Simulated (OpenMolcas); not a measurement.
# A workflow on H2O2 (hydrogen peroxide)

We compute the energy (singlet H2O2, HF/ANO-R0), then the vertical excitations (singlet H2O2, CASSCF(14,10)/ANO-R1), then the excited states (singlet H2O2, PC-NEVPT2(14,10)/ANO-R1), then a structure relaxation (singlet H2O2, CASSCF(14,10)/ANO-R1), then the energy along one coordinate (singlet H2O2, CASPT2[IPEA 0.5](14,10)/ANO-R1), then a structure relaxation (singlet H2O2, CASSCF(14,10)/ANO-R1) of H2O2. 

The calculation is run with OpenMolcas 26.06.

1 further run of the same task is left out (it didn't finish).

### Step 1. The structure to begin with

The species is H2O2 (4 atoms), meant as a singlet with charge 0. SMILES: `OO`. The shape is that of a PBE0-D4/def2-TZVP optimisation.

Bond lengths: O1–O2 1.426 Å, O1–H3 0.965 Å, O2–H4 0.965 Å. Angles: O1–O2–H4 101.1°, O2–O1–H3 101.1°.

### Step 2. A single-point energy at HF/ANO-R0 (sfX2C) (run 1)

Contents of step1.input:

```
&GATEWAY
 Coord
 4
 angstrom
 O       -0.486800      -0.581100       0.030600
 O        0.048300       0.728400       0.206900
 H        0.186400      -1.117000       0.467400
 H        0.252100       0.969800      -0.704900
 Basis = ANO-R0
 Group = NoSym

&SEWARD

&SCF
 PrOrbitals = 0
```

On the command line:

```console
$ export MOLCAS_MEM=1860
$ pymolcas step1.input > step1.log
```

The log of the run (excerpt; [...] marks lines left out):

```text
--- Start Module: gateway ---
[...]
--- Stop Module: gateway /rc=_RC_ALL_IS_WELL_ ---
--- Start Module: seward ---
[...]
      Basis functions           12
--- Stop Module: seward /rc=_RC_ALL_IS_WELL_ ---
[...]
--- Start Module: scf ---
[...]
       Convergence after  10 Iterations
[...]
::    Total SCF energy                               -150.4555062242
[...]
      Total spin, S                                     0.0000000000
[...]
      Total electronic charge=   18.000000
      Total            charge=   -0.000000
[...]
      Dipole Moment (debye):
      Origin of the operator (angstrom)=   -0.1933    0.0649    0.1047
                   X=  1.3930E+00               Y= -4.6774E-01               Z= -7.5444E-01           Total=  1.6518E+00
      Quadrupole Moment (debye*angstrom):
[...]
--- Stop Module: scf /rc=_RC_ALL_IS_WELL_ ---
[...]
```

Wall time 3.3 s (1 thread of AMD EPYC 7R43 (Zen 3), shared host); peak memory 0.37 GiB.

### Step 3. The excited states at CASSCF(14,10)/ANO-R1 (sfX2C, 5 states averaged) (run 2)

Contents of step2.input:

```
* H2O2 CASSCF

&GATEWAY
  Coord
  4
  angstrom
  O       -0.486800      -0.581100       0.030600
  O        0.048300       0.728400       0.206900
  H        0.186400      -1.117000       0.467400
  H        0.252100       0.969800      -0.704900
  Basis=ANO-R0
  Group=NoSym

&SEWARD

&RASSCF
  FileOrb=$CurrDir/step1.ScfOrb
  Spin=1
  Nactel=14 0 0
  Inactive=2
  Ras2=10
  CIRoot=5 5 1
  OrbListing=Nothing
>>> COPY $Project.RunFile RUNFIL1
>>> COPY $Project.RasOrb INPORB

&GATEWAY
  Coord
  4
  angstrom
  O       -0.486800      -0.581100       0.030600
  O        0.048300       0.728400       0.206900
  H        0.186400      -1.117000       0.467400
  H        0.252100       0.969800      -0.704900
  Basis=ANO-R1
  Group=NoSym

&SEWARD
>>> COPY $Project.RunFile RUNFIL2

&EXPBAS

&RASSCF
  FileOrb=$Project.ExpOrb
  Spin=1
  Nactel=14 0 0
  Inactive=2
  Ras2=10
  CIRoot=5 5 1
  OrbListing=Few
```

On the command line:

```console
$ export MOLCAS_MEM=1860
$ pymolcas step2.input > step2.log
```

The log of the run (excerpt; [...] marks lines left out):

```text
[...]
      Basis functions           12
[...]
      Number of active orbitals                 10
[...]
      Spin quantum number                      0.0
[...]
      Active orbitals                           10
[...]
      Number of CSFs                          4950
[...]
      Number of root(s) required                 5
[...]
      Convergence after  5 iterations
[...]
      Natural orbitals and occupation numbers for root  1
      sym 1:   1.998157   1.997169   1.970873   1.963808   1.931038   1.997629   1.994215   0.034227   0.075679   0.037204
      Natural orbitals and occupation numbers for root  2
      sym 1:   1.996792   1.994265   1.982360   1.970563   1.911202   1.902276   1.100439   0.950339   0.102035   0.089729
[...]
::    RASSCF root number  1 Total energy:   -150.56593526
::    RASSCF root number  2 Total energy:   -150.36490469
[...]
      Basis functions           38
[...]
      Convergence after 19 iterations
[...]
::    RASSCF root number  2 Total energy:   -150.73753272
::    RASSCF root number  3 Total energy:   -150.72170411
::    RASSCF root number  4 Total energy:   -150.69209733
::    RASSCF root number  5 Total energy:   -150.68213615
[...]
      Total electronic charge=   18.000000
      Total            charge=   -0.000000
[...]
```

Run time: 34 s. Hardware: 1 thread of AMD EPYC 7R43 (Zen 3), shared host; peak memory 0.38 GiB.

The roots found:

```
excited state  energy (eV)
            1        7.164
            2        7.595
            3        8.400
            4        8.671
```

### Step 4. The distorted shape: the excited states at PC-NEVPT2(14,10)/ANO-R1 (sfX2C, pt2 variant QD-PC-NEVPT2, 5 states averaged) (run 3)

Contents of step3.inp:

```
&GATEWAY
 COORD
 4
 angstrom
 O       -1.160032      -0.045175      -0.406221
 O       -0.624932       1.264325      -0.229921
 H        0.186400      -1.117000       0.467400
 H       -0.421132       1.505725      -1.141721
 BASIS=ANO-R1
 GROUP=NoSym

&SEWARD

&RASSCF
 FILEORB=$CurrDir/step2.RasOrb
 SPIN=1
 NACTEL=14 0 0
 INACTIVE=2
 RAS2=10
 CIROOT=5 5 1
 ORBLISTING=Few

&CASPT2
 PC-NEVPT2
 MULTISTATE=all
```

On the command line:

```console
$ export MOLCAS_MEM=1860
$ pymolcas step3.inp > step3.log
```

The log of the run (excerpt; [...] marks lines left out):

```text
--- Start Module: gateway ---
[...]
      Basis functions           38
[...]
--- Start Module: rasscf ---
[...]
      Number of active orbitals                 10
[...]
      Spin quantum number                      0.0
[...]
      Active orbitals                           10
[...]
      Number of CSFs                          4950
[...]
      Number of root(s) required                 5
[...]
      Convergence after 12 iterations
[...]
      Natural orbitals and occupation numbers for root  1
      sym 1:   1.998234   1.996287   1.977841   1.975965   1.926882   1.998759   1.535741   0.486112   0.079704   0.024473
      Natural orbitals and occupation numbers for root  2
      sym 1:   1.998322   1.993532   1.972826   1.998845   1.929283   0.870256   1.996643   1.140633   0.076946   0.022713
[...]
::    RASSCF root number  1 Total energy:   -150.91300241
::    RASSCF root number  2 Total energy:   -150.86345120
[...]
      Total electronic charge=   18.000000
      Total            charge=   -0.000000
[...]
::    QD-SC-NEVPT2 Root  2     Total energy:   -151.11495311
::    QD-SC-NEVPT2 Root  3     Total energy:   -150.97833496
::    QD-SC-NEVPT2 Root  4     Total energy:   -150.93244612
::    QD-SC-NEVPT2 Root  5     Total energy:   -150.92571391
[...]
```

It took 66 s on 1 thread of AMD EPYC 7R43 (Zen 3), shared host; peak memory 0.38 GiB.

The roots found:

```
excited state  energy (eV)
            1        1.389
            2        5.015
            3        6.271
            4        6.475
```

(Part 1 of 4 ends here.)
